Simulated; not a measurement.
One start relaxed at several levels (unnamed code in cc-pVDZ; correlated levels with the program's default frozen cores; the program runs unrestricted): [hydrogen fluoride]+, multiplicity 2.

```xyz
2

F      0.4505    -0.0045    -0.0163
H     -0.4505     0.0045     0.0163
```
Charge +1, spin multiplicity 2.

FCI started from a stationary point reached with frozen-core CCSD(T)/cc-pVDZ. Bonds are judged by distance (1.2 times the sum of covalent radii, 1.32 for bridging hydrogen, 1.5 where pieces are held stiffly; atoms across a flat four-ring of two O, N, S or halogen bridges, and doubly bridged s-block atoms, are not joined).

The multiplicity alone is fixed; the levels may sit in different spatial states.

```tsv
level	first stationary point	lowering from it (kcal/mol)	final structure	point group	F–H bonds (Å)	lowest mode (cm⁻¹)	rough cost (core-s, shared machine)
HF	minimum	0.0	same bonds	C∞v	0.988	3255	4
r2SCAN	minimum	0.0	same bonds	C∞v	1.019	2955	7
MP2	minimum	0.0	same bonds	C∞v	1.006	3113	7
CCSD(T)	minimum	0.0	same bonds	C∞v	1.007	3101	20
FCI	minimum	0.0	same bonds	C∞v	1.008	3098	200 (from a pre-relaxed start)
```

No other multiplicity that converged ends lower.
HF, r2SCAN: At the end point <S²> = 0.75.
MP2, CCSD(T): At the end point <S²> of the reference = 0.75.
FCI: Full CI is exact only within this basis and frozen core, and gives the lowest state of the symmetry of its starting determinant.
